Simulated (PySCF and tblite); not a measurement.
pyrrolidine, C4H9N, numbered as in [CH2:1]1[CH2:2][CH2:3][NH:4][CH2:5]1.

Conformers came from 60 starts (ETKDG and KDG, MMFF94s, GFN2-xTB); geometries are PBE0-D3(BJ)/def2-SVP. Energies: PBE0-D3(BJ)/def2-TZVP (IEF-PCM, chloroform), with GFN2-xTB thermal terms (modes under about 100 cm⁻¹ blended into free rotors). Symmetry numbers and mirror images are counted. Conformers within 1 kcal/mol (GFN2-xTB free energy) were kept, 3 at most. GIAO shieldings: PBE0/pcSseg-1 (IEF-PCM, chloroform). Shifts are against TMS (¹H), TMS (¹³C), NH3 (¹⁵N) at the same level. Programs: PySCF with density fitting and tblite.

The 5-ring runs over atoms 1–2–3–4–5.

```
conformer                                                 shape  symmetry  E(GFN2, own minimum) kcal/mol  E(DFT) kcal/mol
        1  5-ring envelope (ring torsions -26, 45, -45, 26, 0°)        Cs                           1.39             0.37
        2  5-ring envelope (ring torsions 23, -37, 37, -23, 0°)        Cs                           0.00             0.00
```

Task: How much do the weights at 298.15 K and the averaged shift of C1/C2 depend on how the conformers are weighted?

Result: 
| weighting | 1 (%) | 2 (%) | δ (ppm) | rms dipole (D) |
| --- | --- | --- | --- | --- |
| DFT energy with thermal terms, symmetry and mirror images (full scheme) | 63 | 37 | 26.0 | 1.30 |
| DFT energy with symmetry and mirror images | 35 | 65 | 26.6 | 1.43 |
| bare DFT energy | 35 | 65 | 26.6 | 1.43 |
| GFN2-xTB energy with symmetry and mirror images | 9 | 91 | 27.1 | 1.53 |
| GFN2-xTB free energy | 24 | 76 | 26.8 | 1.47 |
| leading conformer alone | 100 | 0 | 25.2 | 1.11 |
| equal weights | 50 | 50 | 26.2 | 1.36 |

The largest departure from the full scheme, 1.1 ppm, comes with: GFN2-xTB energy with symmetry and mirror images.


¹⁵N shifts are against a computed isolated NH3 molecule, about 20 ppm from the liquid.

The calculation behind this (14 atoms in its input) needed 42 s (wall time) on one thread of Arm Neoverse V1. The host was shared, so the time is rough.
